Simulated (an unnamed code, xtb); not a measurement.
# Relative energy of two isomers of C4H5ClO

Structure a: `CC(=O)/C=C\Cl`, a singlet. Structure b: `C=C(Cl)C(C)=O`, a singlet. Both are isolated molecules in the gas phase, relaxed with B3LYP-D3(BJ)/def2-SVP, each in the lowest conformer that the search found.

Task: Estimate E(b) − E(a) at the level CCSD(T)/def2-SVP + ΔMP2/def2-TZVPP.

Result: Calculated at CCSD(T)/def2-SVP + ΔMP2/def2-TZVPP: E(b) − E(a) = −6.78 kJ/mol, so structure b lies lower.

The same difference at several levels:

| level | geometry | E(b) − E(a) (kJ/mol) | departure from the last row (kJ/mol) | job, with rough time for the two |
| --- | --- | --- | --- | --- |
| GFN2-xTB | GFN2-xTB | −8.28 | −1.50 | optimisation |
| HF/STO-3G | GFN2-xTB | −16.70 | −9.92 | single point, 0.32 s |
| r2SCAN-D4/def2-SVP | GFN2-xTB | −6.85 | −0.07 | single point, 3.5 s |
| B3LYP-D3(BJ)/def2-SVP | B3LYP-D3(BJ)/def2-SVP | −5.27 | +1.51 | optimisation, 25 s |
| HF/def2-SVP | B3LYP-D3(BJ)/def2-SVP | −9.20 | −2.43 | part of the CCSD(T) run |
| MP2/def2-SVP | B3LYP-D3(BJ)/def2-SVP | −8.89 | −2.11 | part of the CCSD(T) run |
| CCSD(T)/def2-SVP | B3LYP-D3(BJ)/def2-SVP | −9.34 | −2.56 | single point |
| CCSD(T)/def2-SVP + ΔMP2/def2-TZVPP | B3LYP-D3(BJ)/def2-SVP | −6.78 |  | single point, 39 s |

As drawn, both hold the same kinds of bond in the same numbers.

The levels shown agree on the order. The largest departure from CCSD(T)/def2-SVP + ΔMP2/def2-TZVPP is that of HF/STO-3G, 9.92 kJ/mol. The last row adds to CCSD(T) the change of the MP2 difference between the two basis sets, here +2.56 kJ/mol.

With thermal terms from frequencies at re-optimised GFN2-xTB minima (ideal gas, soft modes damped towards free rotors, one conformer each, 298.15 K, 1 atm): on the last row, ΔE + ΔZPE = −8.41, ΔH = −7.98, ΔG = −8.64 kJ/mol.

The correlated steps freeze 10 core orbitals. Programs: unnamed code, xtb 6.7.1; the last row on 2 threads of Arm Neoverse V2 on a shared host.
